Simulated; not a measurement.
Starting geometry of a relaxation: [SiH2]+, multiplicity 4.

```xyz
3

Si     0.0150     0.0135     0.6804
H     -0.0415    -1.1336    -0.3388
H      0.0264     1.1201    -0.3416
```
Charge +1, spin multiplicity 4.

The numbers are results of PBE0/def2-TZVP, unrestricted, not measurements.

After 5 energy evaluations the energy has fallen by 8.51 kcal/mol and the intended bonds are there, in a shape that is bent, 71°, with the ligands H···H only 1.90 Å apart. The end point (C2v): minimum.

Final geometry:
Distances (Å): Si1–H2 1.629, Si1–H3 1.628; angles (°): H2–Si1–H3 71.3.

At this level the state lies 80.6 kcal/mol above the end found at multiplicity 2. At the end point <S²> = 3.76. Bonds are judged by distance (1.2 times the sum of covalent radii, 1.32 for bridging hydrogen, 1.5 where pieces are held stiffly; atoms across a flat four-ring of two O, N, S or halogen bridges, and doubly bridged s-block atoms, are not joined).
